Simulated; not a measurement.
Input for the program: U-CCSD(T)/cc-pV(T+d)Z on H3Si (SMILES [SiH3]), 2S+1 = 2, a point of a bond scan (R = 1.631 Å). Files ending in .json are basis or fitting sets from the Basis Set Exchange.

Input:
```yaml
crystal:
  periodic: [false, false, false]
  atoms:
    - {symbol: Si, position_ang: [-0.00039066, 0.00003853, 0.08029000]}
    - {symbol: H, position_ang: [-0.63173458, 1.41697007, -0.42394806]}
    - {symbol: H, position_ang: [1.40562591, -0.14536868, -0.36778657]}
    - {symbol: H, position_ang: [-0.82581695, -1.14332879, -0.37816514]}
basis:
  gaussian:
    orbitals: cc-pV_T+d_Z.json
magnetization: {spin_polarized: true, initial_magnetization: 1}
correlation: {method: ccsd_t, electrons: outside_noble_gas}
scf: {omitted_lower_state_checks: [cluster_reference]}
```

Output:

```
WARN dft: RAYON_NUM_THREADS=1 ignored (pool sized by the plan → 1); use --threads N
Functional definition: HF
these checks for a lower state are left out or cut short: cluster_reference
integrals: 0.09 GiB planned
463 factors; integrals over basis functions are off by at most 9.0e-4 eV
mean field: 0.13 GiB planned
mean field evaluation 1: about -7907.8596 eV, gradient 7.2e0 eV
mean field evaluation 2: about -7907.8596 eV, gradient 7.2e0 eV
mean field evaluation 4: about -7908.5915 eV, gradient 6.7e-1 eV
mean field evaluation 8: about -7908.6009 eV, gradient 1.6e-3 eV
mean field -7908.60086277 eV, -290.6357210646 hartree, gradient 6.8e-6 eV, S^2 0.754838; 0 other end points of the search recorded, 0 dependent functions left out
5 core orbitals not correlated
reference -7908.60086277 eV, -290.6357210646 hartree; 4, 3 occupied and 72, 73 virtual orbitals, 463 factors
second order -3.16832116 eV of doubles, -0.00000000 eV of singles
coupled cluster: 0.24 GiB planned
cycle   1  -3.68153115 eV  change   -5.1e-1 eV  update   5.6e-2
cycle   2  -3.88977237 eV  change   -2.1e-1 eV  update   2.2e-2
cycle   3  -3.89809652 eV  change   -8.3e-3 eV  update   6.1e-3
cycle   4  -3.89767253 eV  change    4.2e-4 eV  update   2.0e-3
cycle   5  -3.89724762 eV  change    4.2e-4 eV  update   8.4e-4
cycle   6  -3.89730620 eV  change   -5.9e-5 eV  update   3.0e-4
cycle   7  -3.89741187 eV  change   -1.1e-4 eV  update   9.9e-5
cycle   8  -3.89741601 eV  change   -4.1e-6 eV  update   3.3e-5
cycle   9  -3.89740511 eV  change    1.1e-5 eV  update   1.2e-5
cycle  10  -3.89740949 eV  change   -4.4e-6 eV  update   4.3e-6
perturbative correction -0.09883518 eV, -0.0036321260 hartree
Total energy: -7912.59710745 eV, -290.7825803477 hartree
Checks for a lower state left out: cluster_reference
```

The run converged.

Cost: around 2.5 core-seconds (rough).
